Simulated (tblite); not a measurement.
C4H6Cl (charge +1).
Atom-mapped SMILES: `[CH2:1]=[CH:2][CH+:3][CH2:4][Cl:5]` (hydrogens: H6, H7 on C1; H8 on C2; H9 on C3; H10, H11 on C4)
Bond orders are those of one Lewis drawing.

Computed with GFN2-xTB (tblite), gas phase: Langevin dynamics at 200 K from the optimised GFN2-xTB geometry, time step 0.5 fs, friction 0.01 fs⁻¹, 2000 steps. The instantaneous temperature is 2·E(kin)/(3Nk) with all 3N coordinates.

```csv
t (fs),T (K),E(pot) above start (eV),C1=C2 (Å),C2–C3 (Å),C3–C4 (Å),C4–Cl5 (Å),C1–H6 (Å),C1–C2–C3–C4 (°)
0,176,0.000,1.361,1.395,1.440,1.778,1.081,180
50,181,0.186,1.349,1.424,1.458,1.800,1.097,172
100,136,0.271,1.379,1.391,1.467,1.825,1.058,-174
150,148,0.282,1.390,1.429,1.440,1.816,1.108,-159
200,186,0.210,1.343,1.402,1.416,1.833,1.084,179
250,172,0.276,1.372,1.382,1.445,1.800,1.069,157
300,201,0.193,1.366,1.386,1.468,1.762,1.085,178
350,206,0.284,1.354,1.394,1.416,1.787,1.079,-157
400,242,0.223,1.367,1.394,1.438,1.802,1.091,168
450,178,0.204,1.383,1.412,1.420,1.758,1.058,165
500,198,0.221,1.371,1.404,1.414,1.794,1.115,-173
550,171,0.289,1.385,1.426,1.454,1.786,1.070,-178
600,149,0.250,1.393,1.376,1.434,1.795,1.079,175
650,192,0.218,1.396,1.387,1.432,1.752,1.104,-163
700,187,0.247,1.357,1.434,1.396,1.794,1.064,-161
750,252,0.310,1.399,1.387,1.388,1.788,1.074,170
800,204,0.176,1.396,1.417,1.424,1.796,1.095,173
850,218,0.236,1.364,1.440,1.405,1.795,1.084,-174
900,143,0.235,1.388,1.388,1.450,1.777,1.093,-170
950,186,0.255,1.357,1.424,1.449,1.817,1.064,-170
1000,165,0.234,1.366,1.382,1.470,1.856,1.100,-175
```

Problem. From 500 fs on, how do temperature and potential energy compare with equipartition?

Solution. The mean temperature of these 11 frames is 188 K against the target 200 K, and the mean potential energy 0.24 eV against 27 × kT/2 = 0.23 eV for 27 classical harmonic modes. For 11 atoms in a canonical ensemble the temperature itself scatters by T·√(2/(3N)) = 49 K; here its standard deviation is 30 K. The whole run lasts only 10 friction times of 100 fs, so these averages carry a wide statistical error.

Problem. What are the kinetic and total energies of the listed frame with the highest potential energy?

Solution. The one at 750 fs, 0.310 eV above the start. Its kinetic energy is 3NkT/2 = 0.358 eV at 252 K, so the sum is 0.67 eV; over the listed frames the sum runs from 0.25 to 0.67 eV, since the thermostat adds and removes energy.

Problem. How much do the listed bonds fluctuate from 500 fs on?

Solution. 
```
  bond  at the start (Å)  mean (Å)  standard deviation (Å)
 C1=C2             1.361     1.379                   0.016
 C2–C3             1.395     1.406                   0.022
 C3–C4             1.440     1.429                   0.025
C4–Cl5             1.778     1.795                   0.024
 C1–H6             1.081     1.086                   0.016
```

The motion is classical and holds no zero-point motion.

What follows is the cost of the whole dynamics run. Hardware: one thread, Arm Neoverse V2 (aarch64) (shared host). Cost: 6.7 s wall, 0.18 GiB resident at most.
